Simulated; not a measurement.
Reactions of `CC(F)C(C)F`.

Isolated molecules relaxed with PBE0-D4/def2-TZVP; ΔE leaves out vibrations. CCSD(T)/CBS adds triple-zeta CCSD(T) − MP2 to the extrapolated MP2 energy (def2 sets, frozen cores). This one scheme is used for every species, atoms too. For atomizations the MP2-based limit and the directly extrapolated one differ by several kJ/mol either way, and by 10 to 25 for some Ge, Se and Sn compounds, so smaller differences from it don't rank the levels. DFT in def2-TZVPP. Open shells (•) are unrestricted, without spin–orbit coupling. Spin–orbit coupling would lower the free atoms: a little for C, F. One conformer a species, not always the lowest.

| reaction | CCSD(T)/CBS(def2) (kcal/mol) |
| --- | --- |
| `C[C@@H](F)[C@@H](C)F` → 4 C• + 2 F• + 8 H• | 1323.7 |
| `C[C@@H](F)[C@@H](C)F` + H–F → `CC(F)C(F)F` + CH₄ | 5.0 |
| `C[C@@H](F)[C@@H](C)F` + H₂ → `CC(F)CF` + CH₄ | -11.6 |
| `C[C@@H](F)[C@@H](C)F` + CH₃NH₂ → dimethylamine + `CC(F)CF` | ? |

**Question.** Fill in the missing values. (Best estimate.)

**Answer.** The program gave: `C[C@@H](F)[C@@H](C)F` + CH₃NH₂ → dimethylamine + `CC(F)CF`: +11.1 kcal/mol.

Largest T1 diagnostic: 0.011, for `CC(F)C(F)F`.

Wall-clock times of runs on species here (2 to 14 atoms): PBE0-D4/def2-TZVPP single point (8 runs), 0.05 to 3.4 s each; PBE0-D4/def2-TZVP vibrational analysis (8 runs), 0.15 s to 4 min each. They ran on 2 to 4 threads of AMD EPYC 7R32 or Arm Neoverse V1 (where recorded). Some hosts were shared, so the times are rough. The program was a development build.
